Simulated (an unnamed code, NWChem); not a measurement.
Predicting a hybrid from its neighbours: C3H6O3 (1,3,5-trioxane)

The species is C3H6O3 (12 atoms), meant as a singlet with charge 0. As SMILES, `C1OCOCO1`. The coordinates come from a PBE0-D4/def2-TZVP relaxation. The six-membered ring is boat-like, not the chair, which as a rule lies lower.

The vertical ionisation energy (to the doublet cation) y, in eV, basis def2-SVP; a is the functional's share of exact exchange. Programs: unnamed code, NWChem 7.3.0.

```
functional  program     a  y (eV)
      TPSS   NWChem     0    9.24
    revPBE  unnamed     0    9.12
     B3LYP  unnamed   0.2    9.72
      PBE0  unnamed  0.25       ?
     BHLYP  unnamed   0.5   10.17
```

Task: Fit y = c + s·a to the known rows and predict PBE0.

Result: 
1. Means of the 4 rows: a = 0.1750, y = 9.562.
2. Σ(Δa)² = 0.1675, Σ(Δa·Δy) = 0.33525, so the slope is 0.33525/0.1675 = 2.0015.
3. Intercept: 9.562 − (2.0015) × 0.1750 = 9.212. The largest residual of the fit is 0.11.
4. PBE0: 9.212 + (2.0015) × 0.25 = 9.71 eV.

The run gave 9.78 eV, so the prediction is off by -0.07 eV, within the scatter of the fit. The rows mix families of semi-local functionals, which the line can't see.

Wall time of the runs with 12 atoms in the input: unnamed code (8 runs), 6 to 21 s each. They ran on one thread of various AMD EPYC and Intel Xeon processors. Each time covers all that its run computed. The hosts were shared, so the times are rough. The unnamed code was a development build.
